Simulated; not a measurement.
# What a trial cell of Al3Si2 relaxes into

Level of theory: DFT PBE, scalar-relativistic, plane waves, PAW.

The start puts Al3Si2 on the tetradymite structure type (R-3m, No. 166), with Si in place of Bi, Al in place of Te, at a guessed volume.

Input of the last, converged step (default PAW datasets):

```yaml
crystal:
  lattice:
    - [1.7863199412, 1.0313322989, 8.2545034841]
    - [-1.7863199412, 1.0313322989, 8.2545034841]
    - [0.0, -2.0626645978, 8.2545034841]
  atoms:
    - { symbol: Al, position: [0.0, 0.0, 0.0] }
    - { symbol: Al, position: [0.2060314818, 0.2060314818, 0.2060314818] }
    - { symbol: Al, position: [0.7939685182, 0.7939685182, 0.7939685182] }
    - { symbol: Si, position: [0.3975923994, 0.3975923994, 0.3975923994] }
    - { symbol: Si, position: [0.6024076006, 0.6024076006, 0.6024076006] }
basis:
  ecutwfc: 420
kpoints:
  mp_grid: { grid: [12, 12, 12] }
hamiltonian:
  xc: pbe
scf:
  occupations: { method: gaussian, width: 0.1 }
output:
  forces: true
  stress: true
  eigenvalues: true
  write_density: true
  write_potential: true
  elf: true
  volumetric_format: npy
relax:
  adjacent_minimum: "off"
  f_tol: 0.01
  max_steps: 80
  cell: { stress_tol: 0.05 }
```

Launched as:

```bash
dft run input.yaml --threads 1 --pin off --max-ram 2560MiB --backend cpu --events-out ev --progress --plain --runs-dir out
```

Time: 2.8 min on 1 thread of Arm Neoverse V1, with other jobs on the host, peak memory 0.51 GiB.

The program printed at the end:

```
SCF converged after 4 iterations
Free energy (F): -2882.772075 eV
Harris-Foulkes:  -2882.772075 eV  (|F-HF|=2.46e-11)
Internal energy: -2882.762530 eV  (E = F + TS)
E sigma→0 (E₀):  -2882.767303 eV
Entropy (-TS):   -0.009545 eV (-1.909 meV/atom)
Fermi energy:    6.754695 eV
--- Per-component energies (eV) ---
  E_band       = 41.031669
  E_kinetic    = 144.204533
  E_local      = -21.798842  (includes V_loc(G=0)·N_el)
  E_nonlocal   = 83.822924
  E_hartree    = 13.975410
  E_xc         = -227.667405
  E_vxc        = -177.807818  (∫ρ·V_xc dr)
  E_paw        = -2426.956100  (= ΣΔE_a)
  E_vpaw       = -15.339964  (= ΣTr[D̂ρ^β])
  E_aug_tail   = 0.000008  (compensation charges beyond the density's cutoff)
  E_ewald      = -448.343058
  E_smearing   = -0.009545  (= −TS)
  E_closure    = 0.000000  (closes the sum)
  Σ components = -2882.772075   (vs F -2882.772075, Δ=0.00e0)
--- Forces (eV/Å), atoms counted from 1 ---
  atom   1  Al     0.00000000     0.00000000     0.00000000
  atom   2  Al     0.00000000     0.00000000     0.00014072
  atom   3  Al     0.00000000     0.00000000    -0.00014072
  atom   4  Si     0.00000000     0.00000000    -0.00014928
  atom   5  Si     0.00000000     0.00000000     0.00014928
  max |Σ_I F_I| component: 4.63e-18 eV/Å
--- Stress (GPa, compression-positive) ---
        0.016332       0.000000       0.000000
        0.000000       0.016332       0.000000
        0.000000       0.000000      -0.018371
  P = ⅓ Tr σ = 0.0048 GPa (0.048 kbar)
--- Relaxed structure (8 steps of the walk, 7 accepted, 1 SCFs on fresh bases) ---
  F+E_penalty+E_count = -2882.77207537 eV   max|allowed force component| = 1.493e-4 eV/Å   (the final SCF, on the basis selected at the relaxed cell)
  cell:  # Å, volume = 91.4516 Å³
    - [1.832370, 1.057919, 7.862752]
    - [-1.832370, 1.057919, 7.862752]
    - [0.000000, -2.115838, 7.862752]
  atoms:
    - { symbol: Al, position: [0.000000, 0.000000, 0.000000] }
    - { symbol: Al, position: [0.207108, 0.207108, 0.207108] }
    - { symbol: Al, position: [0.792892, 0.792892, 0.792892] }
    - { symbol: Si, position: [0.398653, 0.398653, 0.398653] }
    - { symbol: Si, position: [0.601347, 0.601347, 0.601347] }
```

Absolute energies hang on the potentials; compare differences alone.

The result has space group R-3m (No. 166). Al on Wyckoff site a (1 atom of the primitive cell) is coordinated by 6 Si at 2.62 Å; around Al on Wyckoff site c (2 atoms of the primitive cell) lie 3 Si at 2.56 Å and 3 Al at 2.85 Å; Si is coordinated by 6 Al at 2.56–2.62 Å.

Against the elements it lies at 0.27 eV/atom. Energies over the elements count from the elements' standard structures at the same level, with no empirical corrections.

For metals, differences of a few meV/atom aren't resolved.

A structure relaxed within its symmetry needn't be a true minimum.